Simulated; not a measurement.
Reaction (substitution at a C–C bond): `C#CC(=C)SC` + CH₃OH → `C#COC` + `C=CSC`

Isolated molecules relaxed with PBE0-D4/def2-TZVP; ΔE leaves out vibrations. CCSD(T)/CBS is the MP2 limit (def2-TZVPP, def2-QZVPP) plus CCSD(T) − MP2 in def2-TZVPP, frozen cores. This one scheme is used for every species. Functionals use def2-TZVPP. Each species was taken in one conformer, which may not be the lowest.

CCSD(T)/CBS gives +78.2 kJ/mol.

(1) Another level gave +67.5 kJ/mol. Which?
A. BHLYP-D4/def2-TZVPP
B. CAM-B3LYP-D4/def2-TZVPP
C. CCSD/def2-TZVPP
D. SCS-MP2/def2-TZVPP

Largest T1 diagnostic among the species: 0.012.

## Answers

(1) A. BHLYP-D4 67.5, SCS-MP2/def2-TZVPP 78.6, CAM-B3LYP-D4 63.3, CCSD/def2-TZVPP 71.7 kJ/mol.

Leaving LDA and LC-ωPBE aside and taking each functional with its dispersion term where it has one, the values, not all of them listed here, spread over 9.3 kJ/mol, from ωB97X-V to PBE-QIDH. In def2-TZVPP, CCSD(T) changes the Hartree–Fock value by +19.4 kJ/mol (the triples alone add +3.2 kJ/mol) and MP2 changes it by +28.9 kJ/mol. The D4 term adds +7.2 kJ/mol with B3LYP and +4.1 kJ/mol with PBE0; it sums over pairs of atoms, weighted by their polarisabilities, and B3LYP, whose exchange is more repulsive, gets the larger term.

B3LYP here is the variant with VWN-RPA as its local correlation; programs differ in this.

CCSD(T)/CBS has its own doubt, a few kJ/mol and more with outer-core shells, so smaller differences from it don't rank the levels.

Wall-clock times of runs on species here (6 to 12 atoms): PBE0-D4/def2-TZVPP single point (4 runs), 1.2 to 4.4 s each; LC-wPBE/def2-TZVPP single point (2 runs), 3.2 to 5.5 s each; PBE0-D4/def2-TZVP relaxation (4 runs), 6 to 62 s each; PBE0-D4/def2-TZVP vibrational analysis (3 runs), 29 s to 3.6 min each. They ran on 2 to 4 threads of Arm Neoverse V1 (where recorded). Some hosts were shared, and the program was a development build.
